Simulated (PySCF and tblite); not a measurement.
Results of a calculation; reference values are marked as such.
C4H8, numbered as in [CH2:1]=[CH:2][CH2:3][CH3:4].

The ensemble was built from 90 distance-geometry starts (ETKDG and KDG, MMFF94s, GFN2-xTB) and rests on PBE0-D3(BJ)/def2-SVP geometries. Weights use PBE0-D3(BJ)/def2-TZVP energies plus GFN2-xTB zero-point and thermal terms (modes under about 100 cm⁻¹ blended into free rotors). Symmetry numbers and mirror images are counted. Conformers within 4 kcal/mol (GFN2-xTB free energy) were kept, 5 at most. (PySCF 2.14, tblite 0.8.)

Torsions listed: C1–C2–C3–C4. Of a mirror pair one member is shown.

```json
{"conformer": "1", "shape": "0°", "symmetry": "Cs"}
{"conformer": "2", "shape": "-120°", "symmetry": "C1 (pair)"}
```

**Question.** Which of these conformers is the most populated at 298.15 K, and with what share?

**Answer.** Conformer 2, about 70 %. The lead over the next is within the error of the method.

**Question.** Give the DFT energies and free energies relative to the lowest, and all weights.

**Answer.** 
```csv
conformer,shape,E(DFT) kcal/mol,G(298.15 K) kcal/mol,weight %
1,0°,0.00,0.51,29.8
2,-120°,0.08,0.00,70.2
```

**Question.** How does its share change from 250 K to 373.15 K?

**Answer.** From 70 % to 70 %; the mixing entropy goes from 2.18 to 2.18 cal/(mol K).

The run behind this (12 atoms in its input) took 21 s (wall time) on one thread of Arm Neoverse V1. The host was shared with other jobs, which can slow a run.
